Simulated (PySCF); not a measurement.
Match the calculated data to a structure.

All candidates are C4H7P.

- UV, first state: lowest singlet excitation: 5.15 eV (241 nm, f = 0.010) [TDDFT B3LYP/def2-SVPD]
- Polarisability: 72.5 au [B3LYP/def2-SVPD]
- Dipole: 1.96 D [B3LYP/def2-SVPD]
- NMR, other nuclei: isotropic shieldings of nuclei other than C and H, by class: 585 (1 P) ppm [GIAO PBE0/pcSseg-1]
- Rotational structure: rotational constants A, B, C: 12.625, 2.139, 1.898 GHz [GFN2-xTB]
- 13C NMR: chemical shifts (computed TMS as zero) by class: 139.1 (1 C), 109.9 (1 C), 29.0 (1 C), 14.9 (1 C) ppm [GIAO PBE0/pcSseg-1]
- 1H NMR: chemical shifts (computed TMS as zero) by class: 7.26 (1 H), 2.87 (2 H), 1.87 (1 H), 1.42 (3 H) ppm [GIAO PBE0/pcSseg-1]

The electronic properties come from PySCF, for the isolated species, density fitting. Levels stand in brackets. Geometry: GFN2-xTB, one conformer, isolated molecule. Each NMR value is the plain mean over a class of atoms that symmetry, rotation or inversion makes alike.

Task: Which candidate is it?
A. `CCC1=CP1`
B. `[H]/P=C(/C)C=C`
C. `C=PC1CC1`
D. `C1=CCPC1`

Result: A. It is `CCC1=CP1`. Numbering: `[CH3:1][CH2:2][C:3]1=[CH:4][PH:5]1`. 4 carbons fall into 4 classes; from least to most shielded: fully substituted alkene carbon [C3] (139.1 ppm), alkene CH carbon [C4] (109.9 ppm), allylic carbon [C2] (29.0 ppm), methyl carbon [C1] (14.9 ppm). Hydrogen classes from least to most shielded: 1 H on an alkene CH carbon, C4 (7.26 ppm), 2 H on an allylic carbon, C2 (2.87 ppm), 1 H on a phosphine phosphorus, P5 (1.87 ppm), 3 H on a methyl carbon, C1 (1.42 ppm). The other shieldings belong to: 585 ppm, phosphine phosphorus [P5]. By its constants the optimised geometry is an asymmetric top.

The others, at the same levels:
- `[H]/P=C(/C)C=C` fails: its computed 13C shifts are 218.2 (1 C), 152.2 (1 C), 118.2 (1 C), 23.5 (1 C) ppm, 1H shifts are 7.49 (1 H), 6.47 (1 H), 5.32 (1 H), 5.28 (1 H), 2.56 (3 H) ppm and rotational constant A is 7.554 GHz (against 12.625 GHz).
- `C=PC1CC1` fails: it has 3 carbon classes against 4; its computed 13C shifts are 176.1 (1 C), 26.8 (1 C), 7.7 (2 C) ppm, 1H shifts are 8.36 (1 H), 7.86 (1 H), 1.44 (1 H), 0.99 (2 H), 0.65 (2 H) ppm and rotational constant A is 11.313 GHz (against 12.625 GHz).
- `C1=CCPC1` fails: it has 2 carbon classes against 4; its computed 13C shifts are 139.8 (2 C), 32.4 (2 C) ppm, 1H shifts are 6.29 (2 H), 3.15 (1 H), 2.55 (4 H) ppm and rotational constant A is 6.487 GHz (against 12.625 GHz).

Each candidate is one conformer, not necessarily the lowest. The conformers computed, where there is a choice (atom-mapped SMILES and torsion angles):
- `[CH3:1][CH2:2][C:3]1=[CH:4][PH:5]1`: C1–C2–C3–C4 -2°
- `[H]/[P:5]=[C:3](\[CH:2]=[CH2:1])[CH3:4]`: C1–C2–C3–C4 0°
- `[CH2:1]=[P:2][CH:3]1[CH2:4][CH2:5]1`: C1–P2–C3–C4 146°

Time and hardware: 7 timed runs behind this (inputs of 12 atoms) took 9.8 to 33 s of wall time each (median 16 s), on one thread of Arm Neoverse V1 (where recorded). Of these: PBE0/pcSseg-1 NMR shielding (4 runs), 9.8 to 33 s each; TDDFT B3LYP/def2-SVPD, 16 s. Each time covers all that its run computed. Some hosts were shared with other jobs.
